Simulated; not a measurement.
Basis-set extrapolation for C$_{3}$H$_{3}$F$_{3}$ (`F/C=C/C(F)F`) (PBE0-D4/def2-TZVP geometry, frozen core, the Gaussian-basis code of the program). Multiplicity 1, RHF reference.

|  | def2-TZVPP | def2-QZVPP |
| --- | --- | --- |
| HF | -413.814104 | -413.832041 |
| MP2 correlation | -1.218436 | -1.322425 |
| CCSD(T) correlation | -1.283780 | not run |

Energies in hartree. Use E(X) = E(∞) + A·exp(−7.88·√X) for Hartree–Fock and E(X) = E(∞) + B·X^(−2.97) for correlation, with X = 3 and 4, and add CCSD(T) minus MP2 of the smaller set to the MP2 limit.

Task: What is the CCSD(T) energy at the basis-set limit?

Result: HF limit: -413.832041 + (-0.017937) × 0.13774 = -413.83451. MP2 limit: -1.322425 + (-0.103989) × 0.74074 = -1.39945. Higher-order term: -1.283780 − (-1.218436) = -0.06534. Total: -415.29930 hartree, 528.8 kJ/mol below CCSD(T)/def2-TZVPP.

Wall times of runs on this molecule (9 atoms): PBE0-D4/def2-TZVPP single point, 1.6 s; CCSD(T)/def2-TZVPP single point, 2 min. They ran on 4 threads of Arm Neoverse V2. The hosts were shared with other jobs. The program was a development build.
